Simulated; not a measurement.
System: tetradymite Bi2Te3. Method: rVV10 (plane waves, PAW).

Settings: plane-wave cutoff 520 eV, 10×10×10 k mesh, Fermi–Dirac smearing 0.01 eV, scalar-relativistic PAW data made under PBE.

Properties against volume:

Shape and atoms are relaxed at each volume.

```json
[
 {"V (Å³/atom)": "34.718", "P (GPa)": "1.58", "direct gap at Γ (eV)": "0.203", "c (Å)": "30.487", "a (Å)": "4.441"},
 {"V (Å³/atom)": "35.441", "P (GPa)": "0.74", "direct gap at Γ (eV)": "0.215", "c (Å)": "30.772", "a (Å)": "4.466"},
 {"V (Å³/atom)": "36.164", "P (GPa)": "0.01", "direct gap at Γ (eV)": "0.231", "c (Å)": "31.051", "a (Å)": "4.491"},
 {"V (Å³/atom)": "36.888", "P (GPa)": "-0.60", "direct gap at Γ (eV)": "0.260", "c (Å)": "31.393", "a (Å)": "4.511"},
 {"V (Å³/atom)": "37.611", "P (GPa)": "-1.08", "direct gap at Γ (eV)": "0.302", "c (Å)": "31.776", "a (Å)": "4.528"}
]
```

The gap at Γ does not follow one straight line over these volumes.

Note: the bulk modulus comes from volumes at which shape and atoms were relaxed.

Spin–orbit coupling is not included; in Bi2Te3 it is strong and inverts the bands at Γ, so these gaps are not to be compared with measured ones.
